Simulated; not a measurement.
Stretching the O1–H2 bond in OH (multiplicity 2 held). Energies count from the point at 0.977 Å.


R- and RO- levels are restricted; in cc, def2 and unpolarised 6-31G sets they are followed outwards from rest. Unrestricted levels (U-) break spin symmetry where that is lower. Full CI gives the lowest state of the spin. Curves can end on different states.

Cores are frozen in the correlated methods.

Run with an electronic-structure code (Gaussian basis) for Hartree–Fock, density functionals and correlated methods.

The comparison value is 4.093 eV (FCI/cc-pVDZ). Full CI is exact for the correlated electrons in its own basis alone.

Problem. Order these levels by the size of their error in the energy at R = 3.907 Å, against full CI in the same basis, smallest first: U-CCSD/cc-pVDZ, RO-SCS-MP2/cc-pVDZ, U-SCS-MP2/cc-pVDZ, RO-HF/cc-pVDZ, RO-MP2/cc-pVDZ. Give each level's value less the comparison value.

Solution. U-SCS-MP2/cc-pVDZ (-0.010 eV), U-CCSD/cc-pVDZ (-0.036 eV), RO-MP2/cc-pVDZ (0.230 eV), RO-SCS-MP2/cc-pVDZ (-0.885 eV), RO-HF/cc-pVDZ (6.361 eV)

Doubts at one or more of the structures used: a spin-contaminated determinant (U-CCSD/cc-pVDZ, U-SCS-MP2/cc-pVDZ); a restricted determinant that unrestricted orbitals would lower (RO-SCS-MP2/cc-pVDZ, RO-HF/cc-pVDZ, RO-MP2/cc-pVDZ).

The program is an electronic-structure code.
